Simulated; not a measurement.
C3H8N2, SMILES C=NCCN, a ranking of conformers

Computed with the Python package of the program (0.2.0).

The cells in order, each with its output:

In [1]:
```python
import dft as az
from rdkit import Chem
from rdkit.Chem import AllChem
```

In [2]:
```python
rd = Chem.AddHs(Chem.MolFromSmiles("C=NCCN"))
ids = list(AllChem.EmbedMultipleConfs(rd, numConfs=20, randomSeed=729, pruneRmsThresh=0.4))
field = [energy for _, energy in AllChem.MMFFOptimizeMoleculeConfs(rd)]
distinct = {round(e, 2): i for i, e in zip(ids, field)}
chosen = sorted(distinct.items())[:3]
found = []
for force_field, index in chosen:
    geometry = az.Crystal.molecule()
    for atom, xyz in zip(rd.GetAtoms(), rd.GetConformer(index).GetPositions()):
        geometry = geometry.atom(atom.GetSymbol(), xyz.round(5).tolist())
    job = (
        geometry.calculation()
        .basis(gaussian="6-31G*")
        .functional("r2scan")
    )
    found.append(job.run(threads=1).report["free_energy_ev"])
print("conformer   MMFF (kcal/mol)   this level (kJ/mol)")
for (force_field, index), e in zip(chosen, found):
    print(f"{index:9d} {force_field - chosen[0][0]:17.2f} {96.485332 * (e - min(found)):17.3f}")
```
```text
conformer   MMFF (kcal/mol)   this level (kJ/mol)
        3              0.00             2.002
        5              0.28             0.000
        1              1.85            10.035
```

The conformers keep their force-field geometries. Timing: 17 s on 1 thread of Arm Neoverse V1, with other jobs on the host, peak memory 0.27 GiB.
